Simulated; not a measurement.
CaCO₃ (R-3c, No. 167), treated with revPBE (PAW).

Excerpt of the program's output:

```
Relaxation: its limit of steps is 80 (relax.max_steps)
Crystal: 10 atoms, lattice volume = 128.733 Å³
Basis set: ecut = 520 eV, 3465 PW (Γ), exchange–correlation on 100×100×100 points (8 copies of the dense FFT grid, shifted against one another)
Bands: 42, of which v1, the nominal top of the filled ones, is band 32 counted from 1 (31 counted from 0)
Symmetry: 12 space group operations
Space group: R-3c (ITA 167), of the structure as read, at distance tolerance 5.0e-5 Å
k-points: 65 of 512
Functional: x = revpbe(κ = 1.245, μ = 0.2195149727645171), c = pbe(β = 0.06672455060314922)
SCF iter   1: F=—  HF=-7563.965070 eV  |F-HF|=—  |Δ(HF+E_count)|=         —  Δρ=3.36e-3  dr2=1.34e-2
SCF iter   2: F=—  HF=-7563.967022 eV  |F-HF|=—  |Δ(HF+E_count)|=   1.95e-3  Δρ=1.65e-3  dr2=2.18e-3
  ...
SCF 1 converged in 7 iterations: F = -7563.968451 eV  dr2 = 4.89e-9
Crystal: 10 atoms, lattice volume = 128.733 Å³
Initial density: handed on by an earlier stage of this run
SCF 2 converged in 5 iterations: F = -7563.978416 eV  dr2 = 1.19e-7
Crystal: 10 atoms, lattice volume = 128.733 Å³
SCF 3 converged in 4 iterations: F = -7563.979284 eV  dr2 = 3.48e-7
Crystal: 10 atoms, lattice volume = 128.733 Å³
SCF iter   5: F=—  HF=-7563.979314 eV  |F-HF|=—  |Δ(HF+E_count)|=   1.03e-7  Δρ=4.32e-7  dr2=1.74e-10
SCF iter   6: F=-7563.979314 eV  HF=-7563.979314 eV  |F-HF|=5.46e-11  |Δ(HF+E_count)|=   4.55e-9  Δρ=6.87e-8  dr2=4.86e-12
SCF 4 converged in 6 iterations: F = -7563.979314 eV  dr2 = 4.86e-12
SCF converged after 6 iterations
Free energy (F): -7563.979314 eV
Internal energy: -7563.979314 eV  (E = F + TS)
E sigma→0 (E₀):  -7563.979314 eV
Fermi energy:    7.009317 eV
--- Forces (eV/Å), atoms counted from 1 ---
  atom   1  Ca     0.00000000    -0.00000000     0.00000000
  atom   2  Ca     0.00000000     0.00000000     0.00000000
  atom   3  C      0.00000000     0.00000000     0.00000000
  atom   4  C      0.00000000    -0.00000000     0.00000000
  atom   5  O     -0.00000000     0.00129237     0.00000000
  atom   6  O     -0.00027471    -0.00064618     0.00108498
  atom   7  O      0.00027471    -0.00064618    -0.00108498
  atom   8  O      0.00000000    -0.00129237     0.00000000
  atom   9  O      0.00027471     0.00064618    -0.00108498
  atom  10  O     -0.00027471     0.00064618     0.00108498
--- Stress (GPa, compression-positive) ---
        1.333336      -0.000000      -0.004827
        0.000000       1.352400       0.000000
       -0.004827       0.000000       1.351178
  P = ⅓ Tr σ = 1.3456 GPa (13.456 kbar)
```

Q: Write an input file that could have produced this run (the log leaves some choices open).

A: One answer among several that fit: 
Input:
```yaml
crystal:
  lattice:
    - [6.0097692641, -2.5246562307, 0.018028339]
    - [6.0097692641, 2.5246562307, 0.018028339]
    - [4.9364647614, 0.0, 4.2570948275]
  atoms:
    - { symbol: Ca, position: [0.0, 0.0, 0.0] }
    - { symbol: Ca, position: [0.5, 0.5, 0.5] }
    - { symbol: C, position: [0.25, 0.25, 0.25] }
    - { symbol: C, position: [0.75, 0.75, 0.75] }
    - { symbol: O, position: [0.9942003598, 0.5057996402, 0.25] }
    - { symbol: O, position: [0.25, 0.9942003598, 0.5057996402] }
    - { symbol: O, position: [0.5057996402, 0.25, 0.9942003598] }
    - { symbol: O, position: [0.0057996402, 0.4942003598, 0.75] }
    - { symbol: O, position: [0.75, 0.0057996402, 0.4942003598] }
    - { symbol: O, position: [0.4942003598, 0.75, 0.0057996402] }
basis:
  ecutwfc: 520
  ecutrho_ratio: 4
  xc_grid: 2
kpoints:
  mp_grid: { grid: [8, 8, 8] }
hamiltonian:
  xc: revpbe
  dispersion: none
  pseudopotentials: { kind: paw }
scf:
  occupations: { method: fermi_dirac, width: 0.01 }
output:
  forces: true
  stress: true
  eigenvalues: true
relax:
  f_tol: 0.004
  escape_saddle: false
  max_steps: 80
  cell: { stress_tol: 0.02, fix: [volume] }
```

The cell is one volume of an energy–volume scan, off the minimum.

The PAW data were made under PBE.

Note: the volume lies 5 % above that of the published cell.

Cost on a shared machine: about 110 core-seconds (a rough figure).

The program is a quantum-chemistry and plane-wave code.
